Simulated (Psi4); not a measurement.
# CH6Al− (SMILES [CH3][AlH3-]) at FNO-CISD/cc-pwCVDZ (occ tolerance 1e-06)

What is the energy change on altering one bond length of CH6Al− at FNO-CISD/cc-pwCVDZ (occ tolerance 1e-06)? 

The calculation is run with Psi4 1.11.

3 further runs of the same task are left out: 3 set aside as unsound or not needed.

## (1) The system as given

CH6Al−: 8 atoms, total charge -1, spin state singlet. As SMILES, `[CH3][AlH3-]`. The shape comes from GFN2-xTB, which is rough for such elements, and wasn't checked as a minimum.

Bond lengths: C1–Al2 2.053 Å, C1–H3 1.101 Å, C1–H4 1.101 Å, C1–H5 1.101 Å, Al2–H6 1.627 Å, Al2–H7 1.627 Å, Al2–H8 1.627 Å. Some angles: C1–Al2–H6 110.0°, C1–Al2–H7 109.9°, C1–Al2–H8 109.9°, Al2–C1–H3 113.6°, Al2–C1–H4 113.4°, Al2–C1–H5 113.6°, H6–Al2–H7 109.0°, H6–Al2–H8 109.0°, H7–Al2–H8 109.0°, H3–C1–H4 105.1°.

## (2) The energy at FNO-CISD/cc-pwCVDZ (occ tolerance 1e-06)

Contents of ch6al.xyz:

```xyz
8
CH6Al
C     -0.185370     0.110880    -1.047660
Al     0.169610    -0.101930     0.963040
H     -0.521810    -0.816370    -1.536220
H      0.700640     0.430360    -1.617480
H     -0.960790     0.856480    -1.281010
H     -0.795660     0.899680     1.806550
H      1.722010     0.255820     1.292680
H     -0.128620    -1.634930     1.420110
```

Contents of ch6al.py:

```python
import psi4

psi4.set_memory(1600000000)
psi4.set_num_threads(1)
psi4.core.set_output_file('ch6al.out', False)

with open('ch6al.xyz') as f:
    atoms = ''.join(f.readlines()[2:])
geom = psi4.geometry('-1 1\n' + atoms + '')

options = {'basis': 'cc-pwCVDZ', 'scf_type': 'direct', 'freeze_core': True, 'occ_tolerance': 1e-06}
psi4.set_options(options)

E, wfn = psi4.energy("fno-cisd", return_wfn=True)
print(f'fno-cisd energy: {E:.10f} Eh')
for k, v in sorted(psi4.core.scalar_variables().items()):
    print(f'{k:45s} {v:18.10f}')
```

The run is started by

```sh
python ch6al.py
```

ch6al.out:

```text
[...]
  Running in c1 symmetry.
[...]
  Nuclear repulsion =   55.134487672502544
[...]
  Multiplicity = 1
[...]
  Nalpha       = 13
  Nbeta        = 13
[...]
    Number of basis functions: 75
[...]
   @DF-RHF iter   1:  -283.17384400179100   -8.55453e-01   5.35028e-03 ADIIS/DIIS
[...]
   @RHF iter  16:  -283.27595979600301   -2.04636e-12   4.40634e-09 DIIS
[...]
    Orbital Energies [Eh]
    ---------------------
    Doubly Occupied:
       1A    -58.212008     2A    -11.007594     3A     -4.627316
       4A     -2.942209     5A     -2.942208     6A     -2.941998
       7A     -0.721103     8A     -0.347545     9A     -0.342069
      10A     -0.341989    11A     -0.191630    12A     -0.189024
      13A     -0.188936
[...]
  @RHF Final Energy:  -283.27595979600301
   => Energetics <=
    Nuclear Repulsion Energy =             55.1344876725025443
    One-Electron Energy =                -506.8296349930732276
    Two-Electron Energy =                 168.4191875245676613
    Total Energy =                       -283.2759597960030078
[...]
 Multipole Moments:
 ------------------------------------------------------------------------------------
     Multipole            Electronic (a.u.)      Nuclear  (a.u.)        Total (a.u.)
 ------------------------------------------------------------------------------------
 L = 1.  Multiply by 2.5417464519 to convert [e a0] to [Debye]
 Dipole X            :          0.1798858           -0.3895251           -0.2096393
 Dipole Y            :         -0.1083261            0.2351748            0.1268487
 Dipole Z            :          1.0362010           -2.2218889           -1.1856880
 Magnitude           :                                                    1.2107416
[...]
      * MP2 total energy:                   -283.528217717281
[...]
      * SCS-MP2 total energy:                 -283.541404200017
[...]
      * MP2 total energy:                     -283.528217717281
[...]
      * CISD total energy:                    -283.543699544961
[...]
```

Standard output:

```text
fno-cisd energy: -283.5436995450 Eh
CISD CORRELATION ENERGY                            -0.2677397490
CISD OPPOSITE-SPIN CORRELATION ENERGY              -0.2291121248
CISD SAME-SPIN CORRELATION ENERGY                  -0.0386276226
CISD TOTAL ENERGY                                -283.5436995450
CURRENT CORRELATION ENERGY                         -0.2677397490
CURRENT ENERGY                                   -283.5436995450
CURRENT REFERENCE ENERGY                         -283.2759597960
DD SOLVATION ENERGY                                 0.0000000000
HF KINETIC ENERGY                                 283.2326432084
HF POTENTIAL ENERGY                              -566.5086030044
HF TOTAL ENERGY                                  -283.2759597960
HF VIRIAL RATIO                                     2.0001529364
MP2 CORRELATION ENERGY                             -0.2522579213
MP2 DOUBLES ENERGY                                 -0.2522579213
MP2 OPPOSITE-SPIN CORRELATION ENERGY               -0.2092597272
MP2 SAME-SPIN CORRELATION ENERGY                   -0.0429981941
MP2 SINGLES ENERGY                                  0.0000000000
MP2 TOTAL ENERGY                                 -283.5282177173
NUCLEAR REPULSION ENERGY                           55.1344876725
ONE-ELECTRON ENERGY                              -506.8296349931
PCM POLARIZATION ENERGY                             0.0000000000
PE ENERGY                                           0.0000000000
SCF ITERATION ENERGY                             -283.2759597960
SCF ITERATIONS                                     16.0000000000
SCF TOTAL ENERGY                                 -283.2759597960
TWO-ELECTRON ENERGY                               168.4191875246
```

It took 27 s on 1 thread of AMD EPYC 7R43 (Zen 3), shared host; peak memory 0.47 GiB.

## (3) The distorted shape at the same level

Contents of job.json:

```json
{
 "schema_name": "qcschema_input",
 "schema_version": 1,
 "molecule": {
  "schema_name": "qcschema_molecule",
  "schema_version": 2,
  "symbols": ["C", "Al", "H", "H", "H", "H", "H", "H"],
  "geometry": [1.4737974, -1.68323575, -3.57379336, 2.14461238, -2.08538837, 0.22587896, 0.83801795, -3.4354843, -4.49703795, 3.14811365, -1.07950605, -4.6505971, 0.00846597, -0.27425595, -4.01476095, -1.50357949, 1.7001488, 3.41388473, 5.07822322, -1.40933885, 0.84880828, 1.58103936, -4.98233852, 1.08961608],
  "molecular_charge": -1,
  "molecular_multiplicity": 1
 },
 "driver": "energy",
 "model": {
  "method": "fno-cisd",
  "basis": "cc-pwCVDZ"
 },
 "keywords": {
  "reference": "rhf",
  "scf_type": "direct",
  "freeze_core": true,
  "occ_tolerance": 1e-06
 }
}
```

The run is started by

```sh
psi4 --qcschema job.json -n 1 --memory 1600MB
```

stdout:

```text
[...]
  Running in c1 symmetry.
[...]
  Nuclear repulsion =   52.432548467774431
[...]
  Multiplicity = 1
[...]
  Nalpha       = 13
  Nbeta        = 13
[...]
    Number of basis functions: 75
[...]
   @DF-RHF iter   1:  -283.09152544813128   -9.46467e-01   5.07615e-03 ADIIS/DIIS
[...]
   @RHF iter  16:  -283.18036082853780   -1.93268e-12   4.50830e-09 DIIS
[...]
    Orbital Energies [Eh]
    ---------------------
    Doubly Occupied:
       1A    -58.317235     2A    -11.054268     3A     -4.726860
       4A     -3.041544     5A     -3.041029     6A     -3.040856
       7A     -0.763718     8A     -0.385685     9A     -0.384231
      10A     -0.376732    11A     -0.244226    12A     -0.241338
      13A     -0.086101
[...]
  @RHF Final Energy:  -283.18036082853780
   => Energetics <=
    Nuclear Repulsion Energy =             52.4325484677744313
    One-Electron Energy =                -499.8181731957150760
    Two-Electron Energy =                 164.2052638994028655
    Total Energy =                       -283.1803608285378004
[...]
 Multipole Moments:
 ------------------------------------------------------------------------------------
     Multipole            Electronic (a.u.)      Nuclear  (a.u.)        Total (a.u.)
 ------------------------------------------------------------------------------------
 L = 1.  Multiply by 2.5417464519 to convert [e a0] to [Debye]
 Dipole X            :          2.6482285           -1.1929508            1.4552777
 Dipole Y            :         -2.6795409            1.0688474           -1.6106935
 Dipole Z            :         -1.2697889           -1.5198080           -2.7895969
 Magnitude           :                                                    3.5346878
[...]
      * MP2 total energy:                   -283.429785665488
[...]
      * SCS-MP2 total energy:                 -283.443923290061
[...]
      * MP2 total energy:                     -283.429785665488
[...]
      * CISD total energy:                    -283.444919635560
[...]
```

The result, in JSON:

```text
{
 "driver": "energy",
 "model": {
  "method": "fno-cisd",
  "basis": "cc-pwCVDZ"
 },
 "success": true,
 "return_result": -283.44491963556004,
 "properties": {
  "calcinfo_nbasis": 75,
  "calcinfo_nmo": 75,
  "calcinfo_nalpha": 13,
  "calcinfo_nbeta": 13,
  "calcinfo_natom": 8,
  "nuclear_repulsion_energy": 52.43254846777443,
  "return_energy": -283.44491963556004,
  "scf_one_electron_energy": -499.8181731957151,
  "scf_two_electron_energy": 164.20526389940287,
  "scf_dipole_moment": [1.4552777030737825, -1.6106935240567934, -2.7895969331206274],
  "scf_total_energy": -283.1803608285378,
  "scf_iterations": 16,
  "mp2_same_spin_correlation_energy": -0.04124693401962158,
  "mp2_opposite_spin_correlation_energy": -0.20817790293044827,
  "mp2_singles_energy": 0.0,
  "mp2_doubles_energy": -0.24942483695006984,
  "mp2_correlation_energy": -0.24942483695006984,
  "mp2_total_energy": -283.4297856654879
 }
}
```

It took 42 s on 1 thread of AMD EPYC 7R43 (Zen 3), shared host; peak memory 0.47 GiB.

## (4) Summary of results

At FNO-CISD/cc-pwCVDZ (occ tolerance 1e-06), 6 core orbitals frozen:

| quantity | value |
| --- | --- |
| first shape: total energy | -283.54370 Eh |
| first shape: HOMO energy (Hartree–Fock orbitals) | -5.14 eV |
| first shape: LUMO energy (Hartree–Fock orbitals) | 8.55 eV |
| first shape: HOMO–LUMO gap (to an unbound level, set by the basis) | 13.69 eV |
| first shape: correlation energy (6 core orbitals frozen) | -267.7 mEh |
| distorted shape: total energy | -283.44492 Eh |
| distorted shape: HOMO energy (Hartree–Fock orbitals) | -2.34 eV |
| distorted shape: LUMO energy (Hartree–Fock orbitals) | 6.29 eV |
| distorted shape: HOMO–LUMO gap (to an unbound level, set by the basis) | 8.63 eV |
| distorted shape: correlation energy (6 core orbitals frozen) | -264.6 mEh |
| energy change with the Al2–H6 bond stretched from 1.627 to 3.254 Å | 2.688 eV |

**Reading.** With the Al2–H6 bond stretched from 1.627 to 3.254 Å the energy rises by 2.69 eV (62 kcal/mol). The first shape isn't relaxed at this level, so the change isn't measured from a minimum.
